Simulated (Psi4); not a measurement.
# B3LYP/6-31G(d) (Cartesian functions) run of SiHF (SMILES F[SiH]), part 2 of 2

Psi4 1.11. Earlier steps stand in the parts before.

### Step 3. The doublet cation: a single-point energy at UB3LYP/6-31G(d) (Cartesian functions)

fhsi.xyz reads:

```xyz
3
FHSi
F     -1.090200     0.024400    -0.602300
Si     0.186800     0.629400     0.173800
H      0.892400    -0.718600     0.415300
```

fhsi.py reads:

```python
import psi4

psi4.set_memory('1600 MB')
psi4.set_num_threads(1)
psi4.set_output_file('fhsi.out', False)

with open('fhsi.xyz') as f:
    atoms = ''.join(f.readlines()[2:])
mol = psi4.geometry('1 2\n' + atoms + 'symmetry c1')

psi4.set_options({
    'basis': '6-31G*',
    'reference': 'uks',
    'puream': False,
    'e_convergence': 1e-09,
    'd_convergence': 1e-08,
    'scf_type': 'pk',
    'dft_radial_points': 99,
    'dft_spherical_points': 590,
    'maxiter': 200,
})

energy_value, wavefunction = psi4.energy('b3lyp', return_wfn=True)
print(f'b3lyp energy: {energy_value:.10f} Eh')
```

Launch:

```console
$ python fhsi.py
```

fhsi.out:

```text
Psi4 1.11 release

   => Loading Basis Set <=

    Name: 6-31G*
    Role: ORBITAL
    Keyword: BASIS

         ---------------------------------------------------------
                                   SCF
                              UKS Reference
                        1 Threads,   1525 MiB Core
         ---------------------------------------------------------

  ==> Geometry <==

    Molecular point group: c1
    Full point group: Cs

    Geometry (in Angstrom), charge = 1, multiplicity = 2:

       Center              X                  Y                   Z               Mass
    ------------   -----------------  -----------------  -----------------  -----------------
         F           -0.917392321951    -0.338738130443    -0.000000000000    18.998403162730
         SI           0.575788968472     0.269122745029     0.000000000000    27.976926534650
         H            1.309933250498    -1.085251569246     0.000000000000     1.007825032230

  Running in c1 symmetry.

  Rotational constants: A =      7.46574  B =      0.55951  C =      0.52051 [cm^-1]
  Rotational constants: A = 223817.26875  B =  16773.80353  C =  15604.34832 [MHz]
  Nuclear repulsion =   48.194575348987868

  Charge       = 1
  Multiplicity = 2
  Electrons    = 23
  Nalpha       = 12
  Nbeta        = 11

  ==> Algorithm <==

  SCF Algorithm Type is PK.
  DIIS enabled.
  MOM disabled.
  Fractional occupation disabled.
  Guess Type is SAD.
  Energy threshold   = 1.00e-09
  Density threshold  = 1.00e-08
  Integral threshold = 1.00e-12

  ==> Primary Basis <==

  Basis Set: 6-31G*
    Blend: 6-31G*
    Number of shells: 16
    Number of basis functions: 36
    Number of Cartesian functions: 36
    Spherical Harmonics?: false
    Max angular momentum: 2

  ==> DFT Potential <==

   => LibXC <=

    Version 7.1.2

   => Composite Functional: B3LYP <=

    B3LYP Hyb-GGA Exchange-Correlation Functional

    Deriv               =              1
    GGA                 =           TRUE
    Meta                =          FALSE

    Exchange Hybrid     =           TRUE
    MP2 Hybrid          =          FALSE

   => Exchange Functionals <=

    0.0800   Slater exchange
    0.7200         Becke 88

   => Exact (HF) Exchange <=

    0.2000               HF

   => Correlation Functionals <=

    0.1900   Vosko, Wilk & Nusair (VWN5_RPA)
    0.8100   Lee, Yang & Parr

   => LibXC Density Thresholds  <==

    XC_HYB_GGA_XC_B3LYP:  1.00E-15

   => Molecular Quadrature <=

    Radial Scheme          =       TREUTLER
    Pruning Scheme         =           NONE
    Nuclear Scheme         =       TREUTLER

    Blocking Scheme        =         OCTREE
    BS radius alpha        =              1
    Pruning alpha          =              1
    Radial Points          =             99
    Spherical Points       =            590
    Total Points           =         168321
    Total Blocks           =           1304
    Max Points             =            256
    Max Functions          =             36
    Weights Tolerance      =       1.00E-15

  ==> Integral Setup <==

  Using in-core PK algorithm.
   Calculation information:
      Number of atoms:                   3
      Number of AO shells:              16
      Number of primitives:             46
      Number of atomic orbitals:        36
      Number of basis functions:        36

      Integral cutoff                 1.00e-12
      Number of threads:                 1

  Performing in-core PK
  Using 444222 doubles for integral storage.
  We computed 9180 shell quartets total.
  Whereas there are 9316 unique shell quartets.

  ==> DiskJK: Disk-Based J/K Matrices <==

    J tasked:                  Yes
    K tasked:                  Yes
    wK tasked:                  No
    Memory [MiB]:              981
    Schwarz Cutoff:          1E-12

  Cached 100.0% of DFT collocation blocks in 0.159 [GiB].

  Minimum eigenvalue in the overlap matrix is 7.8956436109E-03.
  Reciprocal condition number of the overlap matrix is 1.6559274693E-03.
    Using symmetric orthogonalization.

  ==> Pre-Iterations <==

  SCF Guess: Superposition of Atomic Densities via on-the-fly atomic UHF (no occupation information).

   -------------------------
    Irrep   Nso     Nmo
   -------------------------
     A         36      36
   -------------------------
    Total      36      36
   -------------------------

  ==> Iterations <==

                        Total Energy        Delta E     RMS |[F,P]|

   @UKS iter SAD:  -389.46324013826489   -3.89463e+02   0.00000e+00
   @UKS iter   1:  -389.52300348660441   -5.97633e-02   9.77539e-03 ADIIS/DIIS
   @UKS iter   2:  -389.19555300980727    3.27450e-01   2.81095e-02 ADIIS/DIIS
   @UKS iter   3:  -389.57292427813280   -3.77371e-01   1.86746e-03 ADIIS/DIIS
   @UKS iter   4:  -389.57481815794267   -1.89388e-03   3.14471e-04 ADIIS/DIIS
   @UKS iter   5:  -389.57493499793338   -1.16840e-04   1.05702e-04 ADIIS/DIIS
   @UKS iter   6:  -389.57495281223976   -1.78143e-05   4.77173e-05 DIIS
   @UKS iter   7:  -389.57495546812322   -2.65588e-06   5.79943e-06 DIIS
   @UKS iter   8:  -389.57495556624531   -9.81221e-08   1.99458e-06 DIIS
   @UKS iter   9:  -389.57495557282675   -6.58144e-09   2.86106e-07 DIIS
   @UKS iter  10:  -389.57495557299580   -1.69052e-10   4.86628e-08 DIIS
   @UKS iter  11:  -389.57495557299984   -4.03588e-12   1.08995e-08 DIIS
   @UKS iter  12:  -389.57495557299978    5.68434e-14   2.36947e-09 DIIS
  Energy and wave function converged.

  ==> Post-Iterations <==

   Electrons on quadrature grid:
      Nalpha   =   11.9999999916 ; deviation = -8.398e-09
      Nbeta    =   10.9999999928 ; deviation = -7.163e-09
      Ntotal   =   22.9999999844 ; deviation = -1.556e-08

   @Spin Contamination Metric:   6.670228681E-03
   @S^2 Expected:                7.500000000E-01
   @S^2 Observed:                7.566702287E-01
   @S   Expected:                5.000000000E-01
   @S   Observed:                5.000000000E-01

    Orbital Energies [Eh]
    ---------------------

    Alpha Occupied:

       1A    -66.540592     2A    -24.987983     3A     -5.678475
       4A     -4.040235     5A     -4.036610     6A     -4.034018
       7A     -1.465124     8A     -0.835657     9A     -0.737180
      10A     -0.707948    11A     -0.697293    12A     -0.579617

    Alpha Virtual:

      13A     -0.383489    14A     -0.268516    15A     -0.182238
      16A     -0.067919    17A     -0.021887    18A      0.001218
      19A      0.060380    20A      0.234854    21A      0.265951
      22A      0.277196    23A      0.344513    24A      0.502854
      25A      0.698241    26A      0.992494    27A      1.004817
      28A      1.016604    29A      1.304196    30A      1.567487
      31A      1.573264    32A      1.717918    33A      1.727033
      34A      2.460873    35A      2.580910    36A      3.715032

    Beta Occupied:

       1A    -66.537475     2A    -24.984531     3A     -5.674341
       4A     -4.037642     5A     -4.032200     6A     -4.028045
       7A     -1.457427     8A     -0.815952     9A     -0.709652
      10A     -0.705347    11A     -0.675612

    Beta Virtual:

      12A     -0.456497    13A     -0.365260    14A     -0.248254
      15A     -0.152006    16A     -0.062817    17A     -0.003505
      18A      0.006596    19A      0.069762    20A      0.262221
      21A      0.294624    22A      0.295113    23A      0.368536
      24A      0.525128    25A      0.750149    26A      0.997393
      27A      1.006931    28A      1.026976    29A      1.306542
      30A      1.571224    31A      1.577438    32A      1.720614
      33A      1.734439    34A      2.468603    35A      2.593214
      36A      3.718440

    Final Occupation by Irrep:
              A
    DOCC [    11 ]
    SOCC [     1 ]
    NA   [    12 ]
    NB   [    11 ]

  @UKS Final Energy:  -389.57495557299978

   => Energetics <=

    Nuclear Repulsion Energy =             48.1945753489878683
    One-Electron Energy =                -629.4400822091805594
    Two-Electron Energy =                 217.0144494664665729
    DFT Exchange-Correlation Energy =     -25.3438981792736833
    Empirical Dispersion Energy =           0.0000000000000000
    VV10 Nonlocal Energy =                  0.0000000000000000
    Total Energy =                       -389.5749555729998406

  UHF NO Occupations:
  HONO-2 :   10  A 1.9998119
  HONO-1 :   11  A 1.9969205
  HONO-0 :   12  A 1.0000000
  LUNO+0 :   13  A 0.0030795
  LUNO+1 :   14  A 0.0001881
  LUNO+2 :   15  A 0.0000623
  LUNO+3 :   16  A 0.0000064

Computation Completed

Properties will be evaluated at   0.000000,   0.000000,   0.000000 [a0]

Properties computed using the SCF density matrix

 Multipole Moments:

 ------------------------------------------------------------------------------------
     Multipole            Electronic (a.u.)      Nuclear  (a.u.)        Total (a.u.)
 ------------------------------------------------------------------------------------

 L = 1.  Multiply by 2.5417464519 to convert [e a0] to [Debye]
 Dipole X            :         -0.5502589            2.1060013            1.5557425
 Dipole Y            :          1.1760386           -0.6919729            0.4840657
 Dipole Z            :         -0.0000000            0.0000000           -0.0000000
 Magnitude           :                                                    1.6293110

 ------------------------------------------------------------------------------------

	total time  =          3 seconds =       0.05 minutes
```

On the terminal:

```text
b3lyp energy: -389.5749555730 Eh
```

Wall time 4.5 s (1 thread of Intel Xeon 6975P-C (Granite Rapids), shared host); peak memory 0.37 GiB.

### Step 4. Results

The summary covers parts 1 to 2.

At B3LYP/6-31G* (Cartesian functions):

| quantity | value |
| --- | --- |
| singlet SiHF: total energy | -389.92511 Eh |
| singlet SiHF: dipole moment | 0.84 D |
| singlet SiHF: HOMO energy | -6.61 eV |
| singlet SiHF: LUMO energy | -2.65 eV |
| singlet SiHF: HOMO–LUMO gap | 3.96 eV |
| singlet SiHF: largest force on an atom | 0.442 eV/Å |
| doublet cation: total energy | -389.57496 Eh |
| doublet cation: HOMO energy (highest over α and β) | -15.77 eV |
| doublet cation: LUMO energy (lowest over α and β) | -12.42 eV |
| doublet cation: ⟨S²⟩ | 0.757 |
| vertical ionisation energy (to the doublet cation) | 9.528 eV |

Removing an electron at fixed nuclei costs 9.53 eV (919 kJ/mol). The largest force (singlet SiHF) is 0.44 eV/Å: the shape isn't a stationary point for this species at this level. −ε(HOMO) before ionisation, 6.61 eV, is 2.92 eV below this ionisation energy.
